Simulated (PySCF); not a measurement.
Gas-phase reaction: 3 C4H6 (cyclic) ⇌ C2H2 (acetylene) + 2 C5H8 (cyclic)

Computed with PySCF and rigid-rotor harmonic-oscillator thermochemistry at 1 bar. Table values come from the NASA 1993 polynomials. † marks an energy on the PBE0/def2-TZVP geometry and frequencies; other levels use their own. MP2 and CCSD(T) freeze the core. 6-31G* has spherical d functions here. All species are closed-shell singlets. B3LYP is the form with VWN-RPA correlation. MP2 isn't extrapolated to the basis-set limit. CCSD(T) isn't extrapolated to the basis-set limit. The table's entry may be an old estimate for C4H6 (cyclic), C5H8 (cyclic) (not checked at source).

```
level              ΔH°(298 K), kJ
-----------------  --------------
table                      -174.1
B3LYP/6-31G*                    ?
CCSD(T)/def2-SVP†               ?
MP2/def2-SVP†              -186.8
MP2/def2-TZVPP†            -189.8
PBE/def2-TZVP†                  ?
LDA/def2-TZVP†             -144.3
```

Problem. What belongs in the gaps?

Solution. 
- B3LYP/6-31G*, ΔH°(298 K), kJ: -153.5
- CCSD(T)/def2-SVP†, ΔH°(298 K), kJ: -182.4
- PBE/def2-TZVP†, ΔH°(298 K), kJ: -144.4
